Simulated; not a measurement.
**One elementary step**

Start structure (SiH₆O₂, singlet), relaxed at PBE0-D4/def2-TZVP:

Si1  (-1.238, -0.865, 0.347)
H2  (-0.682, -1.898, -0.577)
H3  (-2.705, -1.048, 0.450)
H4  (-0.622, -1.102, 1.685)
O5  (-0.977, 0.656, -0.195)
H6  (2.291, 1.296, 0.281)
O7  (1.744, 1.266, -0.508)
H8  (-0.054, 0.927, -0.324)
H9  (2.243, 0.769, -1.160)
(Å)

The step: SiH₄O ([OH][SiH3]) + H₂O → SiH₄O₂ ([OH][SiH2][OH]) + H₂; bonds formed: Si1–O7, H2–H6; bonds broken: Si1–H2, H6–O7. Program: an electronic-structure code. Basis: def2-TZVPP and def2-QZVPP. Cores are frozen in the correlated methods. Extrapolation: Hartree–Fock as exp(−7.88 √X), correlation as X^−2.97. Energies below are by CCSD(T) at an estimated basis limit (MP2 extrapolated from triple and quadruple zeta, plus CCSD(T) − MP2 in triple zeta).

(1) What are the electronic barrier and the energy of the step, from the start structure to the end structure? (Judge from chemistry; the value comes from the calculation.)

The T1 diagnostic stays at or below 0.012.

Results:

(1) By the calculation: Barrier 170.3 kJ/mol; step energy -71.3 kJ/mol (downhill); reverse barrier, their difference, 241.6 kJ/mol. Barrier and step energy count from the start structure, the reverse barrier from the end structure.

The saddle point: One imaginary mode of 1071i cm⁻¹.
| pair | start (Å) | saddle (Å) | end (Å) |
| --- | --- | --- | --- |
| Si1–O7 | 3.76 | 1.89 | 1.64 |
| H2–H6 | 4.45 | 1.18 | 0.75 |
| Si1–H2 | 1.49 | 1.73 | 3.81 |
| H6–O7 | 0.96 | 1.10 | 2.77 |

Zero-point energy (harmonic, PBE0-D4): ZPE is 164.7 kJ/mol at the start and 157.7 kJ/mol at the saddle, so the barrier goes from 170.3 to 163.4 kJ/mol.

Labels in which every atom is bracketed show which atoms are joined, not bond orders.

For scale, one of the runs: CCSD(T)/def2-TZVPP, 188 basis functions (an equivalent command: `dft run in.yaml --threads 2`). Time: 31 s of wall clock on 2 CPU threads; the host was shared. Peak host memory: 2.2 GiB.
